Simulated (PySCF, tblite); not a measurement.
# CH₅N: bond homolysis, part 2 of 3

tblite 0.8.0 and PySCF 2.14.0. Atoms count from 0. Earlier steps stand in the parts before.

## Step 14: Geometry optimisation at PBE0-D3(BJ)/def2-SVP

This step treats CH₄N radical, labelled `C[NH]` (the label fixes atoms and charge, not where charge and spin sit).

The job: settings as JSON, then the geometry in Å.

```
{"job": {"xc": "PBE0", "basis": "def2-SVP", "d3": "d3bj", "grid": 1, "kind": "geom"}, "charge": 0, "multiplicity": 2}
C     -0.544787     0.091327    -0.070717
N      0.822758    -0.075862    -0.283112
H     -1.096868    -0.609533    -0.698773
H     -0.874811     1.120410    -0.297473
H     -0.827361    -0.056087     0.986069
H      1.365984     0.551832     0.308923
```

Log:

```text
step   0  E = -95.00282628  max force = 0.022199
step   1  E = -95.00436582  max force = 0.001500
step   2  E = -95.00437626  max force = 0.000154
optimisation converged
```

Run time: 1.8 s. Hardware: 1 thread of Arm Neoverse V2, shared host.

The steps of the relaxation:

| step | energy from step 0 (eV) | largest force component (eV/Å) |
| --- | --- | --- |
| 0 | 0.0000 | 1.1415 |
| 1 | -0.0419 | 0.0771 |
| 2 | -0.0422 | 0.0079 |

Distances of close pairs at the start and the end, largest changes first:

| bond | before (Å) | after (Å) | change (Å) |
| --- | --- | --- | --- |
| C0–N1 | 1.394 | 1.426 | +0.032 |
| N1–H5 | 1.020 | 1.030 | +0.011 |
| C0–H2 | 1.091 | 1.101 | +0.010 |
| C0–H4 | 1.104 | 1.110 | +0.006 |
| C0–H3 | 1.104 | 1.110 | +0.006 |

The end geometry stands in the next job.

| at the end point | value |
| --- | --- |
| point group (found at 0.08 Å tolerance) | Cs |
| rotational constants (GHz, main isotopes) | 123.8, 25.702, 24.516 |
| dipole moment (D) | 1.99 |
| ⟨S²⟩ | 0.754 |

## Step 15: Harmonic vibrations (CH4N radical, C[NH]): PBE0-D3(BJ)/def2-SVP

The job: settings as JSON, then the geometry in Å.

```
{"job": {"xc": "PBE0", "basis": "def2-SVP", "d3": "d3bj", "grid": 2, "kind": "hessian"}, "charge": 0, "multiplicity": 2}
C     -0.538482     0.087946    -0.073894
N      0.859472    -0.090014    -0.294789
H     -1.133453    -0.600400    -0.694285
H     -0.866410     1.124157    -0.301103
H     -0.818329    -0.077864     0.987627
H      1.338379     0.581327     0.323039
```

Log:

```text
coarse grid: 4632 points
cycle   1  E = -94.9771884520  dE = -6.641e-02  |g| = 1.588e-01  |ddm| = 1.583e+00
cycle   2  E = -94.9846362808  dE = -7.448e-03  |g| = 1.424e-01  |ddm| = 3.447e-01
cycle   3  E = -94.9945973998  dE = -9.961e-03  |g| = 2.493e-02  |ddm| = 1.791e-01
cycle   4  E = -94.9949731895  dE = -3.758e-04  |g| = 9.293e-03  |ddm| = 2.670e-02
cycle   5  E = -94.9950183168  dE = -4.513e-05  |g| = 4.647e-03  |ddm| = 1.320e-02
cycle   6  E = -94.9950302242  dE = -1.191e-05  |g| = 8.154e-04  |ddm| = 4.336e-03
cycle   7  E = -94.9950308829  dE = -6.587e-07  |g| = 2.310e-04  |ddm| = 1.365e-03
final grid: 43688 points
cycle   8  E = -95.0043805140  dE = -8.475e-06  |g| = 3.031e-03  |ddm| = 8.117e-03
cycle   9  E = -95.0043800863  dE =  4.278e-07  |g| = 3.200e-03  |ddm| = 5.792e-03
cycle  10  E = -95.0043853564  dE = -5.270e-06  |g| = 7.819e-05  |ddm| = 3.024e-03
cycle  11  E = -95.0043853610  dE = -4.542e-09  |g| = 3.444e-05  |ddm| = 1.095e-04
cycle  12  E = -95.0043853620  dE = -9.948e-10  |g| = 2.305e-05  |ddm| = 6.937e-05
cycle  13  E = -95.0043853623  dE = -3.496e-10  |g| = 5.508e-06  |ddm| = 3.086e-05
cycle  14  E = -95.0043853624  dE = -4.098e-11  |g| = 9.942e-07  |ddm| = 1.490e-05
converged SCF energy = -95.0043853624

mode    cm-1
  1     255.1
  2     946.8
  3    1009.7
  4    1107.9
  5    1321.6
  6    1376.2
  7    1454.5
  8    1466.2
  9    2968.0
 10    3028.6
 11    3126.8
 12    3432.4
ZPE 128.562  H(298)-E 140.091  G(298)-E 67.068 kJ/mol  S 244.92 J/(mol K)
```

Run time: 14 s. Hardware: 1 thread of Arm Neoverse V2, shared host; peak memory 0.7 GiB.

Zero-point energy 128.56 kJ/mol (xTB gave 123.32).

## Step 16: Single point (CH₄N radical, C[NH]): wB97X-D3(BJ)/def2-TZVP

Geometry: PBE0-D3(BJ)/def2-SVP.

The job: settings as JSON, then the geometry in Å.

```
{"job": {"kind": "sp", "xc": "wB97X", "basis": "def2-TZVP", "d3": "d3bj", "grid": 2}, "charge": 0, "multiplicity": 2}
C     -0.538482     0.087946    -0.073894
N      0.859472    -0.090014    -0.294789
H     -1.133453    -0.600400    -0.694285
H     -0.866410     1.124157    -0.301103
H     -0.818329    -0.077864     0.987627
H      1.338379     0.581327     0.323039
```

Log:

```text
coarse grid: 4632 points
cycle   1  E = -95.2541461574  dE = -7.173e-02  |g| = 1.688e-01  |ddm| = 1.101e+00
cycle   2  E = -95.2691837696  dE = -1.504e-02  |g| = 1.042e-01  |ddm| = 1.859e-01
cycle   3  E = -95.2738448200  dE = -4.661e-03  |g| = 3.052e-02  |ddm| = 7.211e-02
cycle   4  E = -95.2746239687  dE = -7.791e-04  |g| = 9.782e-03  |ddm| = 2.454e-02
cycle   5  E = -95.2748013063  dE = -1.773e-04  |g| = 2.690e-03  |ddm| = 1.612e-02
cycle   6  E = -95.2748190113  dE = -1.770e-05  |g| = 6.907e-04  |ddm| = 5.489e-03
cycle   7  E = -95.2748199035  dE = -8.922e-07  |g| = 1.653e-04  |ddm| = 1.449e-03
final grid: 43688 points
cycle   8  E = -95.2673487662  dE = -1.826e-05  |g| = 1.268e-03  |ddm| = 9.223e-03
cycle   9  E = -95.2673493817  dE = -6.155e-07  |g| = 7.226e-04  |ddm| = 1.283e-03
cycle  10  E = -95.2673496213  dE = -2.396e-07  |g| = 1.545e-04  |ddm| = 4.477e-04
cycle  11  E = -95.2673496454  dE = -2.412e-08  |g| = 4.709e-05  |ddm| = 2.019e-04
cycle  12  E = -95.2673496486  dE = -3.188e-09  |g| = 2.339e-05  |ddm| = 9.241e-05
converged SCF energy = -95.2673496486
```

Run time: 1.4 s. Hardware: 1 thread of Arm Neoverse V2, shared host.

## Step 17: Bond homolysis: wB97X-D3(BJ)/def2-TZVP

This step combines the energies above: geometries from PBE0-D3(BJ)/def2-SVP, zero-point and thermal terms from PBE0-D3(BJ)/def2-SVP.

The job: settings as JSON, then the geometry in Å.

```
{"job": {"kind": "bd", "cap": 8, "geom": {"xc": "PBE0", "basis": "def2-SVP", "d3": "d3bj", "grid": 1}, "hess": 1, "level": {"xc": "wB97X", "basis": "def2-TZVP", "d3": "d3bj"}}, "charge": 0, "multiplicity": 1}
C     -0.551264     0.092027    -0.038787
N      0.865088    -0.068764    -0.286190
H     -1.123929    -0.589768    -0.687920
H     -0.863863     1.113536    -0.308995
H     -0.891357    -0.087770     1.003381
H      1.164729    -1.010593    -0.043493
H      1.403996     0.558845     0.306577
```

Output (the driver's rows laid out field by field):

```text
homolysis bond by bond, wB97X-D3(BJ)/def2-TZVP // PBE0-D3(BJ)/def2-SVP

row 1
  atoms                   0 1
  elements                C N
  length                  1.4468
  fragments               formula CH3, charge 0, multiplicity 2, smiles [CH3], kept yes, pieces 1, point_group D3h, largest_spin C 1.081; formula H2N, charge 0, multiplicity 2, smiles [NH2], kept yes, pieces 1, point_group C2v, largest_spin N 1.052
  electronic              385.97
  zero_kelvin             345.3
  enthalpy                354.43
  free_energy             309.57

row 2
  atoms                   0 2
  elements                C H
  length                  1.1019
  fragments               formula CH4N, charge 0, multiplicity 2, smiles [CH2]N, kept yes, pieces 1, point_group Cs, largest_spin C 0.827; formula H, charge 0, multiplicity 2, smiles [H], kept yes, pieces 1
  electronic              410.03
  zero_kelvin             373.48
  enthalpy                379.79
  free_energy             344.74

row 3
  atoms                   1 5
  elements                N H
  length                  1.0177
  fragments               formula CH4N, charge 0, multiplicity 2, smiles C[NH], kept yes, pieces 1, point_group Cs, largest_spin N 0.973; formula H, charge 0, multiplicity 2, smiles [H], kept yes, pieces 1
  electronic              438.05
  zero_kelvin             397.99
  enthalpy                404.31
  free_energy             368.62
```

Wall time 55 s (1 thread of Arm Neoverse V2, shared host).

Some single points behind these values are not shown above.

Dissociation energies (kJ/mol, gas phase, 298 K for the thermal columns):

| bond | fragments | electronic | enthalpy | free energy |
| --- | --- | --- | --- | --- |
| C0–N1 | [CH3] + [NH2] | 386.0 | 354.4 | 309.6 |
| C0–H2 | [CH2]N + [H] | 410.0 | 379.8 | 344.7 |
| N1–H5 | C[NH] + [H] | 438.1 | 404.3 | 368.6 |

## Step 18: Single point (CH5N): wavefunction

Geometry: PBE0-D3(BJ)/def2-SVP.

The job: settings as JSON, then the geometry in Å.

```
{"job": {"kind": "sp", "xc": "CCSD(T)", "basis": "ma-def2-TZVP", "grid": 2}, "charge": 0, "multiplicity": 1}
C     -0.551264     0.092027    -0.038787
N      0.865088    -0.068764    -0.286190
H     -1.123929    -0.589768    -0.687920
H     -0.863863     1.113536    -0.308995
H     -0.891357    -0.087770     1.003381
H      1.164729    -1.010593    -0.043493
H      1.403996     0.558845     0.306577
```

With the program's defaults for keys left out, this is: wavefunction single point, frozen core, gas phase.

Log:

```text
final grid: 49064 points
cycle   1  E = -95.2313642716  dE =  3.828e-02  |g| = 2.783e-01  |ddm| = 1.548e+00
cycle   2  E = -95.2519704247  dE = -2.061e-02  |g| = 8.395e-02  |ddm| = 2.936e-01
cycle   3  E = -95.2536658343  dE = -1.695e-03  |g| = 3.026e-02  |ddm| = 7.430e-02
cycle   4  E = -95.2539237144  dE = -2.579e-04  |g| = 6.426e-03  |ddm| = 2.231e-02
cycle   5  E = -95.2539391264  dE = -1.541e-05  |g| = 1.788e-03  |ddm| = 8.059e-03
cycle   6  E = -95.2539410105  dE = -1.884e-06  |g| = 6.407e-04  |ddm| = 3.226e-03
cycle   7  E = -95.2539413000  dE = -2.895e-07  |g| = 2.010e-04  |ddm| = 1.353e-03
cycle   8  E = -95.2539413406  dE = -4.067e-08  |g| = 3.838e-05  |ddm| = 5.333e-04
cycle   9  E = -95.2539413420  dE = -1.384e-09  |g| = 8.225e-06  |ddm| = 1.470e-04
converged SCF energy = -95.2539413420
E(HF, exact integrals) = -95.2539560451
E(MP2) = -95.6443562494
E(CCSD) = -95.6705565535
E(CCSD(T)) = -95.6845170076
T1 diagnostic = 0.0085
```

It took 18 s on 1 thread of Arm Neoverse V2, shared host; peak memory 0.72 GiB.

## Step 19: Single point (CH₄N radical, [CH2]N): wavefunction

Geometry: PBE0-D3(BJ)/def2-SVP.

The job: settings as JSON, then the geometry in Å.

```
{"job": {"kind": "sp", "xc": "CCSD(T)", "basis": "ma-def2-TZVP", "grid": 2}, "charge": 0, "multiplicity": 2}
C     -0.436101     0.297888     0.262183
N      0.823485    -0.127277    -0.134637
H     -0.802952     1.226318    -0.182562
H     -1.166656    -0.481325     0.493385
H      1.196299    -0.918955     0.378317
H      1.520539     0.604111    -0.224420
```

With the program's defaults for keys left out, this is: wavefunction single point, frozen core, gas phase.

Log:

```text
final grid: 43688 points
cycle   1  E = -94.5978156380  dE =  7.492e-02  |g| = 1.947e-01  |ddm| = 1.188e+00
cycle   2  E = -94.6262396030  dE = -2.842e-02  |g| = 6.550e-02  |ddm| = 2.788e-01
cycle   3  E = -94.6303988542  dE = -4.159e-03  |g| = 2.932e-02  |ddm| = 8.931e-02
cycle   4  E = -94.6315405512  dE = -1.142e-03  |g| = 1.491e-02  |ddm| = 4.828e-02
cycle   5  E = -94.6319917173  dE = -4.512e-04  |g| = 7.584e-03  |ddm| = 3.106e-02
cycle   6  E = -94.6321521075  dE = -1.604e-04  |g| = 3.574e-03  |ddm| = 2.105e-02
cycle   7  E = -94.6321786748  dE = -2.657e-05  |g| = 1.450e-03  |ddm| = 8.757e-03
cycle   8  E = -94.6321832463  dE = -4.572e-06  |g| = 6.047e-04  |ddm| = 3.763e-03
cycle   9  E = -94.6321840511  dE = -8.047e-07  |g| = 2.091e-04  |ddm| = 1.832e-03
cycle  10  E = -94.6321841376  dE = -8.651e-08  |g| = 8.883e-05  |ddm| = 5.341e-04
cycle  11  E = -94.6321841542  dE = -1.667e-08  |g| = 3.086e-05  |ddm| = 2.630e-04
cycle  12  E = -94.6321841562  dE = -1.935e-09  |g| = 8.208e-06  |ddm| = 8.850e-05
converged SCF energy = -94.6321841562
E(HF, exact integrals) = -94.6322054949
E(MP2) = -94.9909198758
E(CCSD) = -95.0162252325
E(CCSD(T)) = -95.0296982173
T1 diagnostic = 0.0237
```

It took 71 s on 1 thread of Arm Neoverse V2, shared host; peak memory 3.4 GiB.

## Step 20: Single point (CH₄N radical, C[NH]): wavefunction

Geometry: PBE0-D3(BJ)/def2-SVP.

The job: settings as JSON, then the geometry in Å.

```
{"job": {"kind": "sp", "xc": "CCSD(T)", "basis": "ma-def2-TZVP", "grid": 2}, "charge": 0, "multiplicity": 2}
C     -0.538482     0.087946    -0.073894
N      0.859472    -0.090014    -0.294789
H     -1.133453    -0.600400    -0.694285
H     -0.866410     1.124157    -0.301103
H     -0.818329    -0.077864     0.987627
H      1.338379     0.581327     0.323039
```

Method: wavefunction single point, frozen core, gas phase.

Log:

```text
final grid: 43688 points
cycle   1  E = -94.5800217490  dE = -7.061e-02  |g| = 2.355e-01  |ddm| = 1.077e+00
cycle   2  E = -94.6224728217  dE = -4.245e-02  |g| = 9.180e-02  |ddm| = 1.926e-01
cycle   3  E = -94.6295377278  dE = -7.065e-03  |g| = 3.929e-02  |ddm| = 7.638e-02
cycle   4  E = -94.6314903304  dE = -1.953e-03  |g| = 1.359e-02  |ddm| = 4.041e-02
cycle   5  E = -94.6318011422  dE = -3.108e-04  |g| = 5.459e-03  |ddm| = 1.905e-02
cycle   6  E = -94.6318495117  dE = -4.837e-05  |g| = 2.318e-03  |ddm| = 8.765e-03
cycle   7  E = -94.6318579443  dE = -8.433e-06  |g| = 1.124e-03  |ddm| = 4.544e-03
cycle   8  E = -94.6318601558  dE = -2.212e-06  |g| = 4.744e-04  |ddm| = 2.694e-03
cycle   9  E = -94.6318606573  dE = -5.015e-07  |g| = 1.481e-04  |ddm| = 1.563e-03
cycle  10  E = -94.6318606997  dE = -4.243e-08  |g| = 4.751e-05  |ddm| = 3.867e-04
cycle  11  E = -94.6318607042  dE = -4.452e-09  |g| = 1.742e-05  |ddm| = 1.149e-04
converged SCF energy = -94.6318607042
E(HF, exact integrals) = -94.6318784353
E(MP2) = -94.9758252156
E(CCSD) = -95.0072948809
E(CCSD(T)) = -95.0198134498
T1 diagnostic = 0.0200
```

Run time: 70 s. Hardware: 1 thread of Arm Neoverse V2, shared host; peak memory 3.4 GiB.

## Step 21: Bond homolysis: CCSD(T)/ma-def2-TZVP

This step combines the energies above: geometries from PBE0-D3(BJ)/def2-SVP, zero-point and thermal terms from PBE0-D3(BJ)/def2-SVP.

The job: settings as JSON, then the geometry in Å.

```
{"job": {"kind": "bd", "cap": 8, "geom": {"xc": "PBE0", "basis": "def2-SVP", "d3": "d3bj", "grid": 1}, "hess": 1, "level": {"xc": "CCSD(T)", "basis": "ma-def2-TZVP"}}, "charge": 0, "multiplicity": 1}
C     -0.551264     0.092027    -0.038787
N      0.865088    -0.068764    -0.286190
H     -1.123929    -0.589768    -0.687920
H     -0.863863     1.113536    -0.308995
H     -0.891357    -0.087770     1.003381
H      1.164729    -1.010593    -0.043493
H      1.403996     0.558845     0.306577
```

Output (the driver's rows laid out field by field):

```text
homolysis bond by bond, CCSD(T)/ma-def2-TZVP // PBE0-D3(BJ)/def2-SVP

row 1
  atoms                   0 1
  elements                C N
  length                  1.4468
  fragments               formula CH3, charge 0, multiplicity 2, smiles [CH3], kept yes, pieces 1, point_group D3h, largest_spin C 1.16; formula H2N, charge 0, multiplicity 2, smiles [NH2], kept yes, pieces 1, point_group C2v, largest_spin N 1.095
  electronic              373.09
  zero_kelvin             332.41
  enthalpy                341.55
  free_energy             296.69

row 2
  atoms                   0 2
  elements                C H
  length                  1.1019
  fragments               formula CH4N, charge 0, multiplicity 2, smiles [CH2]N, kept yes, pieces 1, point_group Cs, largest_spin C 0.957; formula H, charge 0, multiplicity 2, smiles [H], kept yes, pieces 1
  electronic              406.98
  zero_kelvin             370.43
  enthalpy                376.73
  free_energy             341.68

row 3
  atoms                   1 5
  elements                N H
  length                  1.0177
  fragments               formula CH4N, charge 0, multiplicity 2, smiles C[NH], kept yes, pieces 1, point_group Cs, largest_spin N 1.05; formula H, charge 0, multiplicity 2, smiles [H], kept yes, pieces 1
  electronic              432.93
  zero_kelvin             392.87
  enthalpy                399.19
  free_energy             363.5
```

Wall time 2.7 min (1 thread of Arm Neoverse V2, shared host); peak memory 3.4 GiB.

Some single points behind these values are not shown above.

Dissociation energies (kJ/mol, gas phase, 298 K for the thermal columns):

| bond | fragments | electronic | enthalpy | free energy |
| --- | --- | --- | --- | --- |
| C0–N1 | [CH3] + [NH2] | 373.1 | 341.6 | 296.7 |
| C0–H2 | [CH2]N + [H] | 407.0 | 376.7 | 341.7 |
| N1–H5 | C[NH] + [H] | 432.9 | 399.2 | 363.5 |

## Step 22: Single point (CH₅N): wavefunction

Geometry: PBE0-D3(BJ)/def2-SVP.

The job: settings as JSON, then the geometry in Å.

```
{"job": {"kind": "sp", "xc": "MP2", "basis": "ma-def2-TZVP", "grid": 2}, "charge": 0, "multiplicity": 1}
C     -0.551264     0.092027    -0.038787
N      0.865088    -0.068764    -0.286190
H     -1.123929    -0.589768    -0.687920
H     -0.863863     1.113536    -0.308995
H     -0.891357    -0.087770     1.003381
H      1.164729    -1.010593    -0.043493
H      1.403996     0.558845     0.306577
```

With the program's defaults for keys left out, this is: wavefunction single point, frozen core, gas phase.

Log:

```text
final grid: 49064 points
cycle   1  E = -95.2313642716  dE =  3.828e-02  |g| = 2.783e-01  |ddm| = 1.548e+00
cycle   2  E = -95.2519704247  dE = -2.061e-02  |g| = 8.395e-02  |ddm| = 2.936e-01
cycle   3  E = -95.2536658343  dE = -1.695e-03  |g| = 3.026e-02  |ddm| = 7.430e-02
cycle   4  E = -95.2539237144  dE = -2.579e-04  |g| = 6.426e-03  |ddm| = 2.231e-02
cycle   5  E = -95.2539391264  dE = -1.541e-05  |g| = 1.788e-03  |ddm| = 8.059e-03
cycle   6  E = -95.2539410105  dE = -1.884e-06  |g| = 6.407e-04  |ddm| = 3.226e-03
cycle   7  E = -95.2539413000  dE = -2.895e-07  |g| = 2.010e-04  |ddm| = 1.353e-03
cycle   8  E = -95.2539413406  dE = -4.067e-08  |g| = 3.838e-05  |ddm| = 5.333e-04
cycle   9  E = -95.2539413420  dE = -1.384e-09  |g| = 8.225e-06  |ddm| = 1.470e-04
converged SCF energy = -95.2539413420
E(HF, exact integrals) = -95.2539560451
E(MP2) = -95.6443562034
```

Wall time 1.2 s (1 thread of Arm Neoverse V2, shared host).

## Step 23: Single point (CH₄N radical, [CH2]N): wavefunction

Geometry: PBE0-D3(BJ)/def2-SVP.

The job: settings as JSON, then the geometry in Å.

```
{"job": {"kind": "sp", "xc": "MP2", "basis": "ma-def2-TZVP", "grid": 2}, "charge": 0, "multiplicity": 2}
C     -0.436101     0.297888     0.262183
N      0.823485    -0.127277    -0.134637
H     -0.802952     1.226318    -0.182562
H     -1.166656    -0.481325     0.493385
H      1.196299    -0.918955     0.378317
H      1.520539     0.604111    -0.224420
```

Method: wavefunction single point, frozen core, gas phase.

Log:

```text
final grid: 43688 points
cycle   1  E = -94.5978156380  dE =  7.492e-02  |g| = 1.947e-01  |ddm| = 1.188e+00
cycle   2  E = -94.6262396030  dE = -2.842e-02  |g| = 6.550e-02  |ddm| = 2.788e-01
cycle   3  E = -94.6303988542  dE = -4.159e-03  |g| = 2.932e-02  |ddm| = 8.931e-02
cycle   4  E = -94.6315405512  dE = -1.142e-03  |g| = 1.491e-02  |ddm| = 4.828e-02
cycle   5  E = -94.6319917173  dE = -4.512e-04  |g| = 7.584e-03  |ddm| = 3.106e-02
cycle   6  E = -94.6321521075  dE = -1.604e-04  |g| = 3.574e-03  |ddm| = 2.105e-02
cycle   7  E = -94.6321786748  dE = -2.657e-05  |g| = 1.450e-03  |ddm| = 8.757e-03
cycle   8  E = -94.6321832463  dE = -4.572e-06  |g| = 6.047e-04  |ddm| = 3.763e-03
cycle   9  E = -94.6321840511  dE = -8.047e-07  |g| = 2.091e-04  |ddm| = 1.832e-03
cycle  10  E = -94.6321841376  dE = -8.651e-08  |g| = 8.883e-05  |ddm| = 5.341e-04
cycle  11  E = -94.6321841542  dE = -1.667e-08  |g| = 3.086e-05  |ddm| = 2.630e-04
cycle  12  E = -94.6321841562  dE = -1.935e-09  |g| = 8.208e-06  |ddm| = 8.850e-05
converged SCF energy = -94.6321841562
E(HF, exact integrals) = -94.6322054949
E(MP2) = -94.9909198419
```

It took 1.7 s on 1 thread of Arm Neoverse V2, shared host.

## Step 24: Single point (CH4N radical, C[NH]): wavefunction

Geometry: PBE0-D3(BJ)/def2-SVP.

The job: settings as JSON, then the geometry in Å.

```
{"job": {"kind": "sp", "xc": "MP2", "basis": "ma-def2-TZVP", "grid": 2}, "charge": 0, "multiplicity": 2}
C     -0.538482     0.087946    -0.073894
N      0.859472    -0.090014    -0.294789
H     -1.133453    -0.600400    -0.694285
H     -0.866410     1.124157    -0.301103
H     -0.818329    -0.077864     0.987627
H      1.338379     0.581327     0.323039
```

With the program's defaults for keys left out, this is: wavefunction single point, frozen core, gas phase.

Log:

```text
final grid: 43688 points
cycle   1  E = -94.5800217490  dE = -7.061e-02  |g| = 2.355e-01  |ddm| = 1.077e+00
cycle   2  E = -94.6224728217  dE = -4.245e-02  |g| = 9.180e-02  |ddm| = 1.926e-01
cycle   3  E = -94.6295377278  dE = -7.065e-03  |g| = 3.929e-02  |ddm| = 7.638e-02
cycle   4  E = -94.6314903304  dE = -1.953e-03  |g| = 1.359e-02  |ddm| = 4.041e-02
cycle   5  E = -94.6318011422  dE = -3.108e-04  |g| = 5.459e-03  |ddm| = 1.905e-02
cycle   6  E = -94.6318495117  dE = -4.837e-05  |g| = 2.318e-03  |ddm| = 8.765e-03
cycle   7  E = -94.6318579443  dE = -8.433e-06  |g| = 1.124e-03  |ddm| = 4.544e-03
cycle   8  E = -94.6318601558  dE = -2.212e-06  |g| = 4.744e-04  |ddm| = 2.694e-03
cycle   9  E = -94.6318606573  dE = -5.015e-07  |g| = 1.481e-04  |ddm| = 1.563e-03
cycle  10  E = -94.6318606997  dE = -4.243e-08  |g| = 4.751e-05  |ddm| = 3.867e-04
cycle  11  E = -94.6318607042  dE = -4.452e-09  |g| = 1.742e-05  |ddm| = 1.149e-04
converged SCF energy = -94.6318607042
E(HF, exact integrals) = -94.6318784353
E(MP2) = -94.9758251938
```

Wall time 1.7 s (1 thread of Arm Neoverse V2, shared host).

(Part 2 of 3 ends here.)
